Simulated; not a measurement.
Born–Oppenheimer molecular dynamics of CH5O2 (8 atoms, charge 1, multiplicity 1). It starts at the highest image of a converged band. Of that band: Neighbouring images differ by up to 1.7 eV, so the band resolves the path poorly. A vibrational analysis at the climbing image gives one clearly imaginary mode, 1356i cm⁻¹: a first-order saddle point.

These are results of an electronic-structure code, RKS PBE/cc-pVDZ, not measurements.

```
ensemble                      : NVE (velocity Verlet)
time step                     : 0.5 fs
steps asked                   : 200
starting velocities drawn for : 100 K
seed                          : 10435
```

Frames 2.5 fs apart, positions in Å.

Velocities at 40.0 fs (Å/ps):

```
O 0.93 -0.74 -5.38
C -5.26 4.43 1.74
O 0.07 -2.31 2.91
H -32.88 7.39 35.70
H 23.90 5.58 -14.96
H 32.54 -1.99 0.76
H 14.19 -13.85 -5.16
H 9.06 -1.53 2.15
```

```xyz
8
Properties=species:S:1:pos:R:3 time_fs=40.0 energy_less_start_eV=-0.241 T=412
O -1.171 0.769 -0.047
C 0.479 0.379 -0.411
O 0.523 -0.893 0.756
H -1.952 0.359 -0.551
H 0.170 -0.266 -1.300
H -1.461 1.448 0.622
H 1.193 -0.603 1.423
H 0.854 -1.725 0.336
8
Properties=species:S:1:pos:R:3 time_fs=42.5 energy_less_start_eV=-0.313 T=503
O -1.169 0.765 -0.062
C 0.462 0.391 -0.405
O 0.523 -0.899 0.762
H -2.007 0.393 -0.444
H 0.232 -0.250 -1.326
H -1.369 1.438 0.614
H 1.228 -0.638 1.406
H 0.877 -1.728 0.346
8
Properties=species:S:1:pos:R:3 time_fs=45.0 energy_less_start_eV=-0.315 T=506
O -1.165 0.760 -0.079
C 0.440 0.402 -0.395
O 0.525 -0.904 0.766
H -2.042 0.428 -0.332
H 0.288 -0.232 -1.325
H -1.264 1.443 0.612
H 1.257 -0.660 1.385
H 0.892 -1.730 0.360
8
Properties=species:S:1:pos:R:3 time_fs=47.5 energy_less_start_eV=-0.304 T=493
O -1.156 0.756 -0.097
C 0.413 0.413 -0.382
O 0.528 -0.910 0.768
H -2.095 0.431 -0.244
H 0.330 -0.217 -1.306
H -1.149 1.458 0.612
H 1.276 -0.660 1.366
H 0.891 -1.738 0.364
8
Properties=species:S:1:pos:R:3 time_fs=50.0 energy_less_start_eV=-0.277 T=458
O -1.145 0.755 -0.112
C 0.383 0.423 -0.365
O 0.533 -0.916 0.768
H -2.113 0.414 -0.169
H 0.350 -0.212 -1.287
H -1.041 1.452 0.583
H 1.282 -0.637 1.351
H 0.874 -1.752 0.356
8
Properties=species:S:1:pos:R:3 time_fs=52.5 energy_less_start_eV=-0.251 T=423
O -1.133 0.756 -0.126
C 0.351 0.431 -0.346
O 0.540 -0.922 0.767
H -2.064 0.387 -0.105
H 0.350 -0.213 -1.271
H -0.965 1.440 0.540
H 1.279 -0.604 1.337
H 0.846 -1.764 0.342
8
Properties=species:S:1:pos:R:3 time_fs=55.0 energy_less_start_eV=-0.216 T=379
O -1.119 0.760 -0.140
C 0.321 0.432 -0.328
O 0.546 -0.926 0.765
H -1.999 0.331 -0.054
H 0.333 -0.208 -1.250
H -0.936 1.462 0.521
H 1.277 -0.577 1.324
H 0.820 -1.767 0.331
8
Properties=species:S:1:pos:R:3 time_fs=57.5 energy_less_start_eV=-0.242 T=411
O -1.103 0.768 -0.151
C 0.296 0.427 -0.312
O 0.550 -0.928 0.762
H -1.957 0.233 -0.011
H 0.304 -0.197 -1.230
H -0.965 1.501 0.514
H 1.283 -0.567 1.309
H 0.809 -1.770 0.324
8
Properties=species:S:1:pos:R:3 time_fs=60.0 energy_less_start_eV=-0.268 T=446
O -1.090 0.780 -0.157
C 0.279 0.416 -0.300
O 0.551 -0.926 0.759
H -1.893 0.133 0.018
H 0.269 -0.193 -1.222
H -1.054 1.526 0.495
H 1.302 -0.578 1.293
H 0.817 -1.772 0.318
8
Properties=species:S:1:pos:R:3 time_fs=62.5 energy_less_start_eV=-0.289 T=472
O -1.083 0.792 -0.159
C 0.272 0.401 -0.290
O 0.550 -0.923 0.756
H -1.787 0.078 0.025
H 0.234 -0.201 -1.228
H -1.183 1.540 0.474
H 1.327 -0.603 1.275
H 0.837 -1.764 0.315
8
Properties=species:S:1:pos:R:3 time_fs=65.0 energy_less_start_eV=-0.192 T=348
O -1.083 0.801 -0.157
C 0.278 0.385 -0.285
O 0.548 -0.918 0.754
H -1.683 0.055 0.015
H 0.198 -0.216 -1.230
H -1.317 1.553 0.461
H 1.349 -0.629 1.256
H 0.854 -1.747 0.309
8
Properties=species:S:1:pos:R:3 time_fs=67.5 energy_less_start_eV=-0.132 T=270
O -1.089 0.811 -0.152
C 0.298 0.371 -0.286
O 0.544 -0.913 0.753
H -1.649 0.014 0.000
H 0.164 -0.233 -1.217
H -1.418 1.548 0.446
H 1.359 -0.642 1.241
H 0.860 -1.731 0.289
```

Of the whole run (100 fs, mean temperature of the second half 371 K): The conserved energy stayed within 0.065 meV per atom of its start (net change 0.013 meV per atom), so the integration is sound. The system heated up, since it started high on the potential surface and ran downhill. A run of 0.1 ps of so small a system gives no equilibrium averages. The orbitals stay closed-shell, which can raise the energy where a bond breaks towards radicals; this wasn't checked here. Limits of this set-up: the dipole of an ion depends on the origin.

The run took 3.8 min on 1 thread of Arm Neoverse V2, with other jobs on the host, peak memory 0.24 GiB.
